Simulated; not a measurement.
System: chalcopyrite AgAlS2. Method: RPBE (plane waves, PAW).

Excerpt of the program's output:

```
Relaxation: its limit of steps is 80 (relax.max_steps)
Crystal: 8 atoms, lattice volume = 172.896 Å³
Basis set: ecut = 520 eV, 4651 PW (Γ), exchange–correlation on 100×100×100 points (8 copies of the dense FFT grid, shifted against one another)
Bands: 42, of which v1, the nominal top of the filled ones, is band 34 counted from 1 (33 counted from 0)
Symmetry: 8 space group operations
Space group: I-42d (ITA 122), of the structure as read, at distance tolerance 5.6e-5 Å
k-points: 59 of 512 (time reversal used)
Functional: x = rpbe, c = pbe(β = 0.06672455060314922)
SCF iter   1: F=—  HF=-19906.265646 eV  |F-HF|=—  |Δ(HF+E_count)|=         —  Δρ=3.39e-3  dr2=2.12e-2
SCF iter   2: F=—  HF=-19906.261821 eV  |F-HF|=—  |Δ(HF+E_count)|=   3.82e-3  Δρ=1.50e-3  dr2=3.37e-3
  ...
SCF 1 converged in 7 iterations: F = -19906.262746 eV  dr2 = 1.05e-8
Crystal: 8 atoms, lattice volume = 172.896 Å³
Initial density: handed on by an earlier stage of this run
SCF 2 converged in 5 iterations: F = -19906.267463 eV  dr2 = 7.02e-8
Crystal: 8 atoms, lattice volume = 172.896 Å³
SCF 3 converged in 5 iterations: F = -19906.267905 eV  dr2 = 1.39e-8
Crystal: 8 atoms, lattice volume = 172.896 Å³
SCF iter   5: F=—  HF=-19906.267903 eV  |F-HF|=—  |Δ(HF+E_count)|=   2.66e-8  Δρ=2.45e-7  dr2=8.49e-11
SCF iter   6: F=-19906.267903 eV  HF=-19906.267903 eV  |F-HF|=2.18e-11  |Δ(HF+E_count)|=  6.91e-10  Δρ=3.47e-8  dr2=1.64e-12
SCF 4 converged in 6 iterations: F = -19906.267903 eV  dr2 = 1.64e-12
SCF converged after 6 iterations
Free energy (F): -19906.267903 eV
Internal energy: -19906.267903 eV  (E = F + TS)
E sigma→0 (E₀):  -19906.267903 eV
Fermi energy:    7.306424 eV
--- Forces (eV/Å), atoms counted from 1 ---
  atom   1  Al     0.00000000    -0.00000000     0.00000000
  atom   2  Al     0.00000000     0.00000000     0.00000000
  atom   3  Ag     0.00000000     0.00000000     0.00000000
  atom   4  Ag     0.00000000    -0.00000000     0.00000000
  atom   5  S      0.00033032    -0.00000000     0.00000000
  atom   6  S     -0.00000000    -0.00033032     0.00000000
  atom   7  S     -0.00033032     0.00000000     0.00000000
  atom   8  S     -0.00000000     0.00033032     0.00000000
--- Stress (GPa, compression-positive) ---
        2.465047      -0.000000       0.000000
       -0.000000       2.465047       0.000000
        0.000000       0.000000       2.479208
  P = ⅓ Tr σ = 2.4698 GPa (24.698 kbar)
```

Write an input file that could have produced this run (the log leaves some choices open).

One answer among several that fit: 
Input:
```yaml
crystal:
  lattice:
    - [-2.8785764682, 2.8785764682, 5.2163831666]
    - [2.8785764682, -2.8785764682, 5.2163831666]
    - [2.8785764682, 2.8785764682, -5.2163831666]
  atoms:
    - { symbol: Al, position: [0.5, 0.5, 0.0] }
    - { symbol: Al, position: [0.25, 0.75, 0.5] }
    - { symbol: Ag, position: [0.0, 0.0, 0.0] }
    - { symbol: Ag, position: [0.75, 0.25, 0.5] }
    - { symbol: S, position: [0.875, 0.8270657789, 0.4520657789] }
    - { symbol: S, position: [0.1729342211, 0.625, 0.0479342211] }
    - { symbol: S, position: [0.375, 0.4229342211, 0.5479342211] }
    - { symbol: S, position: [0.5770657789, 0.125, 0.9520657789] }
basis:
  ecutwfc: 520
  ecutrho_ratio: 4
  xc_grid: 2
kpoints:
  mp_grid: { grid: [8, 8, 8] }
hamiltonian:
  xc: rpbe
  dispersion: none
  pseudopotentials: { kind: paw }
scf:
  occupations: { method: fermi_dirac, width: 0.01 }
output:
  forces: true
  stress: true
  eigenvalues: true
relax:
  f_tol: 0.004
  escape_saddle: false
  max_steps: 80
  cell: { stress_tol: 0.02, fix: [volume] }
```

The cell is one volume of an energy–volume scan, off the minimum.

The PAW data were made under PBE.

Computing time: around 3.0 core-minutes (rough).

The program is a quantum-chemistry and plane-wave code.
